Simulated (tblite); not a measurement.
# C5H8 (spiropentane) at GFN1-xTB

We compute a structure relaxation of C5H8 (spiropentane). The job is set up through a Python script.

The results are computed with tblite 0.8.0.

8 further runs of the same task are left out: 8 set aside as unsound or not needed.

**1. The system as given**

C5H8 has 13 atoms, charge 0, and is taken as a singlet. As SMILES, `C1CC12CC2`. The coordinates come from a PBE0-D4/def2-TZVP relaxation. The run starts from this shape.

Bond lengths: C1–C2 1.518 Å, C1–C3 1.473 Å, C2–C3 1.473 Å, C3–C4 1.473 Å, C3–C5 1.473 Å, C4–C5 1.518 Å, C1–H6 1.084 Å, C1–H7 1.084 Å, C2–H8 1.084 Å, C2–H9 1.084 Å, C4–H10 1.084 Å, C4–H11 1.084 Å, C5–H12 1.084 Å, C5–H13 1.084 Å. Some angles: C1–C2–C3 59.0°, C2–C1–C3 59.0°, C1–C3–C2 62.0°, C1–C3–C4 137.3°, C1–C3–C5 137.3°, C2–C3–C4 137.3°, C2–C3–C5 137.3°, C4–C3–C5 62.0°, C3–C4–C5 59.0°, C3–C5–C4 59.0°.

**2. A geometry optimisation at GFN1-xTB**

The input, molecule.xyz:

```xyz
13
spiropentane
C     -0.628060     0.286420     1.300910
C     -1.017930    -0.940960     0.497180
C      0.000000     0.000020     0.000010
C      1.364390    -0.073670    -0.549380
C      0.281610     0.728210    -1.248690
H     -0.044530     0.131660     2.201560
H     -1.346770     1.096080     1.360470
H     -1.994280    -0.942410     0.025600
H     -0.692030    -1.906820     0.866690
H      1.684080    -0.998620    -1.016190
H      2.153040     0.477550    -0.049550
H     -0.114270     0.333180    -2.177600
H      0.354750     1.809360    -1.211000
```

The input, script.py:

```python
# GFN1-xTB geometry optimisation
import json
import numpy as np
from tblite.interface import Calculator
from tblite.interface import symbols_to_numbers
from scipy.optimize import minimize

symbols = list(map(str, np.loadtxt("molecule.xyz", skiprows=2, usecols=0, dtype=str, ndmin=1)))
numbers = np.array(symbols_to_numbers(symbols))
positions = np.loadtxt("molecule.xyz", skiprows=2, usecols=(1, 2, 3), ndmin=2) / 0.529177210903

calculator = Calculator("GFN1-xTB", numbers, positions, charge=0, uhf=0)
calculator.set("verbosity", 0)
calculator.set("accuracy", 0.01)
last, frames, energies, grads = [None], [], [], []

def fun(x):
    calculator.update(x.reshape(-1, 3))
    last[0] = calculator.singlepoint(last[0])
    return float(last[0].get('energy')), last[0].get('gradient').ravel()

def show(x):
    e, g = fun(x)
    frames.append(x.reshape(-1, 3).tolist())
    energies.append(e)
    grads.append(g.reshape(-1, 3).tolist())
    print(f"{len(energies) - 1:4d} {e:16.9f} {np.abs(g).max():12.3e} {np.linalg.norm(g):12.3e}")

print("step      energy/Eh       max grad     grad norm")
show(positions.ravel())
opt = minimize(fun, positions.ravel(), jac=True, method="BFGS", callback=show, options={"gtol": 3e-05, "maxiter": 500})
print("converged:", opt.success, "-", opt.message)
fun(opt.x)
sp = last[0]
final = opt.x.reshape(-1, 3)
print("final geometry (angstrom)")
for s, p in zip(symbols, final * 0.529177210903):
    print(f"{s:<2} {p[0]:12.6f} {p[1]:12.6f} {p[2]:12.6f}")
print(f"total energy: {sp.get('energy'):.8f} Eh")
eps = np.atleast_2d(sp.get("orbital-energies")) * 27.211386
occ = np.atleast_2d(sp.get("orbital-occupations"))
filled = occ.sum(axis=0) if eps.shape[0] == 1 else occ[0]
homo = np.nonzero(filled > 0.5)[0].max()
print(f"HOMO {eps[0, homo]:.4f} eV")
if homo + 1 < eps.shape[1]:
    print(f"LUMO {eps[0, homo + 1]:.4f} eV, gap {eps[0, homo + 1] - eps[0, homo]:.4f} eV")
mu = sp.get("dipole") * 2.541746
print(f"Dipole moment: {np.linalg.norm(mu):.4f} D, components " + " ".join(f"{c:.4f}" for c in mu))
q = sp.get("charges")
print("Charges:", " ".join(f"{s}{i + 1}={c:+.4f}" for i, (s, c) in enumerate(zip(symbols, q))))
out = {k: np.asarray(sp.get(k)).tolist() for k in ("energy", "gradient", "charges", "dipole", "orbital-energies", "orbital-occupations")}
out.update(symbols=symbols, positions=(positions * 0.529177210903).tolist(), final=final.tolist(), frames=frames, step_energies=energies, grads=grads, success=bool(opt.success))
json.dump(out, open("results.json", "w"))
```

Command:

```sh
python script.py
```

What it wrote:

```text
step      energy/Eh       max grad     grad norm
   0    -14.830241966    3.180e-03    7.303e-03
   1    -14.830288409    2.172e-03    5.493e-03
   2    -14.830349346    8.189e-04    2.534e-03
   3    -14.830361969    7.673e-04    2.455e-03
   4    -14.830371185    7.548e-04    2.482e-03
   5    -14.830385261    7.499e-04    2.127e-03
   6    -14.830395625    3.857e-04    1.302e-03
   7    -14.830398000    2.573e-04    8.456e-04
   8    -14.830399093    1.993e-04    6.109e-04
   9    -14.830399660    1.415e-04    4.905e-04
  10    -14.830400171    1.143e-04    4.219e-04
  11    -14.830400504    1.420e-04    4.371e-04
  12    -14.830400895    1.513e-04    4.684e-04
  13    -14.830401367    1.224e-04    4.385e-04
  14    -14.830401743    9.103e-05    2.725e-04
  15    -14.830401867    3.331e-05    8.520e-05
  16    -14.830401881    4.404e-06    1.184e-05
converged: True - Optimization terminated successfully.
final geometry (angstrom)
C     -0.633911     0.282297     1.305225
C     -1.022484    -0.940966     0.504199
C      0.000005     0.000009     0.000009
C      1.367771    -0.070259    -0.556232
C      0.288626     0.728932    -1.253185
H     -0.051079     0.135187     2.207918
H     -1.348189     1.095795     1.370173
H     -1.998050    -0.950032     0.030514
H     -0.700932    -1.910635     0.868253
H      1.693408    -0.996053    -1.017811
H      2.160511     0.474293    -0.055018
H     -0.111387     0.340544    -2.183420
H      0.355712     1.810887    -1.220614
total energy: -14.83040188 Eh
HOMO -12.0582 eV
LUMO -3.0862 eV, gap 8.9720 eV
Dipole moment: 0.0000 D, components 0.0000 -0.0000 -0.0000
Charges: C1=-0.0642 C2=-0.0642 C3=+0.0140 C4=-0.0642 C5=-0.0642 H6=+0.0303 H7=+0.0303 H8=+0.0303 H9=+0.0303 H10=+0.0303 H11=+0.0303 H12=+0.0303 H13=+0.0303
```

It took 0.48 s on 1 thread of Arm Neoverse V2, shared host; peak memory 0.087 GiB.

Step by step:

```csv
step,energy from the first frame kept (eV),largest force (eV/Å)
0,0.0000,0.1760
1,-0.0013,0.1266
2,-0.0029,0.0422
3,-0.0033,0.0400
4,-0.0035,0.0410
5,-0.0039,0.0441
6,-0.0042,0.0265
7,-0.0042,0.0135
8,-0.0043,0.0103
9,-0.0043,0.0080
10,-0.0043,0.0069
11,-0.0043,0.0074
12,-0.0043,0.0082
13,-0.0043,0.0069
14,-0.0043,0.0051
15,-0.0044,0.0020
16,-0.0044,0.0003
```

After the run. Bond lengths: C1–C2 1.513 Å, C1–C3 1.478 Å, C2–C3 1.478 Å, C3–C4 1.478 Å, C3–C5 1.478 Å, C4–C5 1.513 Å, C1–H6 1.085 Å, C1–H7 1.085 Å, C2–H8 1.085 Å, C2–H9 1.085 Å, C4–H10 1.085 Å, C4–H11 1.085 Å, C5–H12 1.085 Å, C5–H13 1.085 Å. Some angles: C1–C2–C3 59.2°, C2–C1–C3 59.2°, C1–C3–C2 61.6°, C1–C3–C4 137.6°, C1–C3–C5 137.6°, C2–C3–C4 137.6°, C2–C3–C5 137.6°, C4–C3–C5 61.6°, C3–C4–C5 59.2°, C3–C5–C4 59.2°.

**3. What came out**

Level: GFN1-xTB.

```
               quantity         value
total energy at the end  -14.83040 Eh
          dipole moment        0.00 D
            HOMO energy     -12.06 eV
            LUMO energy      -3.09 eV
          HOMO–LUMO gap       8.97 eV
```

In words: At the final geometry: Bond lengths: C1–C2 1.513 Å, C1–C3 1.478 Å, C2–C3 1.478 Å, C3–C4 1.478 Å, C3–C5 1.478 Å, C4–C5 1.513 Å, C1–H6 1.085 Å, C1–H7 1.085 Å, C2–H8 1.085 Å, C2–H9 1.085 Å, C4–H10 1.085 Å, C4–H11 1.085 Å, C5–H12 1.085 Å, C5–H13 1.085 Å. Some angles: C1–C2–C3 59.2°, C2–C1–C3 59.2°, C1–C3–C2 61.6°, C1–C3–C4 137.6°, C1–C3–C5 137.6°, C2–C3–C4 137.6°, C2–C3–C5 137.6°, C4–C3–C5 61.6°, C3–C4–C5 59.2°, C3–C5–C4 59.2°. The optimisation took 16 steps and changed the energy by -0.004 eV.
